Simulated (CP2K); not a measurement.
# MgO (SMILES [O]=[Mg]) at GFN1-xTB

What is the vertical electron affinity of MgO at GFN1-xTB? 

Program for the calculation: CP2K 2026.2.

4 further runs of the same task are left out: 4 set aside as unsound or not needed.

## (1) The system as given

MgO: 2 atoms, total charge 0, spin state singlet. SMILES: `[O]=[Mg]`. The coordinates come from a PBE0-D4/def2-TZVP relaxation.

Bond lengths: O1–Mg2 1.733 Å.

## (2) The energy at GFN1-xTB

The input, molecule.inp:

```
&GLOBAL
 PROJECT_NAME molecule
 RUN_TYPE ENERGY
 PRINT_LEVEL MEDIUM
&END GLOBAL

&FORCE_EVAL
 METHOD QUICKSTEP
 &DFT
  CHARGE 0
  MULTIPLICITY 1
  &QS
   METHOD XTB
   EPS_DEFAULT 1.0E-10
   &XTB
    GFN_TYPE TBLITE
    &TBLITE
     METHOD GFN1
    &END TBLITE
    CHECK_ATOMIC_CHARGES F
   &END XTB
  &END QS
  ! isolated system
  &POISSON
   PERIODIC NONE
   POISSON_SOLVER ANALYTIC
  &END POISSON
  ! self-consistent field
  &SCF
   SCF_GUESS ATOMIC
   EPS_SCF 1.0E-07
   MAX_SCF 150
   ADDED_MOS 4
   &DIAGONALIZATION
    ALGORITHM STANDARD
   &END DIAGONALIZATION
   &MIXING
    METHOD DIRECT_P_MIXING
    ALPHA 0.4
   &END MIXING
  &END SCF
  &PRINT
   &MOMENTS
    PERIODIC F
    REFERENCE COM
    MAX_MOMENT 1
   &END MOMENTS
   &MO ON
    ENERGIES T
    OCCUPATION_NUMBERS T
    NDIGITS 6
    &EACH
     QS_SCF 0
    &END EACH
    ADD_LAST NUMERIC
   &END MO
   &HIRSHFELD OFF
   &END HIRSHFELD
  &END PRINT
 &END DFT
 ! structure
 &SUBSYS
  ! vacuum box
  &CELL
   ABC [angstrom] 8 8 9.7
   PERIODIC NONE
  &END CELL
  &COORD
   O      0.000000     0.000000    -0.045320
   Mg     0.000000     0.000000     1.687290
  &END COORD
  &TOPOLOGY
   &CENTER_COORDINATES
   &END CENTER_COORDINATES
  &END TOPOLOGY
 &END SUBSYS
&END FORCE_EVAL
```

On the command line:

```bash
$ OMP_NUM_THREADS=1 cp2k.psmp -i molecule.inp -o molecule.out
```

The program printed (excerpt; [...] marks lines left out):

```text
CP2K| version string:                                       CP2K version 2026.2
[...]
 GLOBAL| Method name                                                        CP2K
[...]
 GLOBAL| Run type                                                         ENERGY
[...]
                             - Atoms:                                          2
[...]
                             - Spherical basis functions:                      8
[...]
 Number of electrons:                                                          8
[...]
  *** SCF run converged in    32 steps ***
[...]
  Fermi energy:                                                -0.42029859270882
[...]
 TB_DIPOLE| Moment [Debye]          0.00000000       0.00000000       4.80860415
 TB_DIPOLE| Derivative [a.u.]       0.00000000       0.00000000       0.00000000
[...]
 ENERGY| Total FORCE_EVAL ( QS ) energy [hartree]             -5.320173163412658
[...]
```

It took 0.28 s on 1 thread of Arm Neoverse V1, shared host.

## (3) The doublet anion

The input, mol.inp:

```
&GLOBAL
  PROJECT_NAME mol
  RUN_TYPE ENERGY
  PRINT_LEVEL MEDIUM
&END GLOBAL
&FORCE_EVAL
  METHOD Quickstep
  &DFT
    CHARGE -1
    MULTIPLICITY 2
    UKS T
    &QS
      METHOD XTB
      EPS_DEFAULT 1.0E-10
      &XTB
        GFN_TYPE TBLITE
        &TBLITE
          METHOD GFN1
        &END TBLITE
        CHECK_ATOMIC_CHARGES F
      &END XTB
    &END QS
    &POISSON
      PERIODIC NONE
      POISSON_SOLVER ANALYTIC
    &END POISSON
    &SCF
      SCF_GUESS ATOMIC
      EPS_SCF 1.0E-07
      MAX_SCF 150
      ADDED_MOS 4
      &DIAGONALIZATION
        ALGORITHM STANDARD
      &END DIAGONALIZATION
      &MIXING
        METHOD DIRECT_P_MIXING
        ALPHA 0.4
      &END MIXING
      &SMEAR ON
        METHOD FERMI_DIRAC
        ELECTRONIC_TEMPERATURE [K] 300
        FIXED_MAGNETIC_MOMENT 1.0
      &END SMEAR
    &END SCF
    &PRINT
      &MOMENTS
        PERIODIC F
        REFERENCE COM
        MAX_MOMENT 1
      &END MOMENTS
      &MO ON
        ENERGIES T
        OCCUPATION_NUMBERS T
        NDIGITS 6
        &EACH
          QS_SCF 0
        &END EACH
        ADD_LAST NUMERIC
      &END MO
      &HIRSHFELD OFF
      &END HIRSHFELD
    &END PRINT
  &END DFT
  &SUBSYS
    &CELL
      ABC 8 8 9.7
      PERIODIC NONE
    &END CELL
    &COORD
      O      0.000000     0.000000    -0.045320
      Mg     0.000000     0.000000     1.687290
    &END COORD
    &TOPOLOGY
      &CENTER_COORDINATES
      &END CENTER_COORDINATES
    &END TOPOLOGY
  &END SUBSYS
&END FORCE_EVAL
```

On the command line:

```bash
$ OMP_NUM_THREADS=1 cp2k.psmp mol.inp > mol.out
```

The program printed (excerpt; [...] marks lines left out):

```text
CP2K| version string:                                       CP2K version 2026.2
[...]
 GLOBAL| Method name                                                        CP2K
[...]
 GLOBAL| Run type                                                         ENERGY
[...]
                             - Atoms:                                          2
[...]
                             - Spherical basis functions:                      8
[...]
 Number of electrons:                                                          5
[...]
  *** SCF run converged in    29 steps ***
[...]
  Fermi energy:                                                 0.05843559453610
[...]
 TB_DIPOLE| Moment [Debye]          0.00000000       0.00000000       4.23615975
 TB_DIPOLE| Derivative [a.u.]       0.00000000       0.00000000       0.00000000
[...]
 ENERGY| Total FORCE_EVAL ( QS ) energy [hartree]             -5.525393921003271
[...]
```

Run time: 0.32 s. Hardware: 1 thread of Arm Neoverse V1, shared host.

## (4) Outcome

Level: GFN1-xTB.

| quantity | value |
| --- | --- |
| singlet MgO: total energy | -5.32017 Eh |
| singlet MgO: dipole moment (from atomic charges alone) | 4.81 D |
| singlet MgO: HOMO energy | -12.53 eV |
| singlet MgO: LUMO energy | -10.52 eV |
| singlet MgO: HOMO–LUMO gap | 2.00 eV |
| singlet MgO: dispersion energy | -0.60 kJ/mol |
| doublet anion: total energy | -5.52539 Eh |
| doublet anion: HOMO energy (highest over α and β) | -0.95 eV |
| doublet anion: LUMO energy (lowest over α and β) | -0.34 eV |
| doublet anion: dispersion energy | -0.60 kJ/mol |
| vertical electron affinity (to the doublet anion) | 5.584 eV |

In words: At fixed nuclei the extra electron is bound by 5.58 eV (129 kcal/mol). A minimal valence basis can't be trusted even for the sign of an electron affinity. xTB total energies overstate such differences by several eV unless an empirical shift is taken off; none is applied here. The dipole (singlet MgO) comes from point charges on the atoms alone, without atomic dipoles, so it is partial.
